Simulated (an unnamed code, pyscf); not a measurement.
H₂B–PH₂ → PH₃ + BH [singlet], a 1,1-elimination on the singlet surface: B–P, B–H broken, H–P formed. Optimised with ωB97X-D3(BJ)/def2-SVP in PySCF. Wave-function energies: unnamed code, frozen core, RHF or UHF references. In kcal/mol, from the reactant's lowest minimum found.

```json
[
 {"level": "r²SCAN/def2-TZVP", "barrier": "80.57", "reaction energy": "+101.79"},
 {"level": "PBE/def2-TZVP", "barrier": "77.36", "reaction energy": "+99.78"},
 {"level": "CCSD(T)/cc-pV(D+d)Z", "barrier": "84.46", "reaction energy": "+83.42"},
 {"level": "CCSDT(Q)/cc-pV(D+d)Z", "barrier": "?", "reaction energy": "?"},
 {"level": "CCSD(T)/cc-pV(T+d)Z", "barrier": "83.06", "reaction energy": "+87.66"},
 {"level": "CCSD(T)/cc-pV(Q+d)Z", "barrier": "?", "reaction energy": "+89.00"}
]
```

Question: Complete the blanks.

Answer: 
- CCSDT(Q)/cc-pV(D+d)Z, barrier: 84.04
- CCSDT(Q)/cc-pV(D+d)Z, reaction energy: +83.56
- CCSD(T)/cc-pV(Q+d)Z, barrier: 82.71

In cc-pV(D+d)Z, going from CCSD(T) to CCSDT(Q) shifts the barrier by -0.41 and the reaction energy by +0.15 kcal/mol. With HF in the quadruple-zeta basis and the correlation energy extrapolated as X⁻³ from X = 3, 4, CCSD(T) gives 82.62 and +89.95; adding the double-zeta shift gives ΔE‡ = 82.21 and ΔE = +90.09 kcal/mol, without core correlation, relativity or geometry relaxation at these levels. On the product side the descent ends in an adduct with a B–P contact, 20.34 kcal/mol under the separated species and 10.37 kcal/mol under the saddle at ωB97X-D3(BJ)/def2-TZVP. At r²SCAN the saddle lies under the separated products, which points to a path from their complex (located at ωB97X-D3(BJ) alone), and parting the products costs more than the saddle. At PBE, too, this saddle geometry lies under the separated products. What is counted as broken (B–P) persists as a longer contact in the product adduct; parting that adduct is a step of its own. At ωB97X-D3(BJ) the barrier from the zero used here is 86.17 kcal/mol. This is the saddle that the search found; another between the same sides may lie lower.
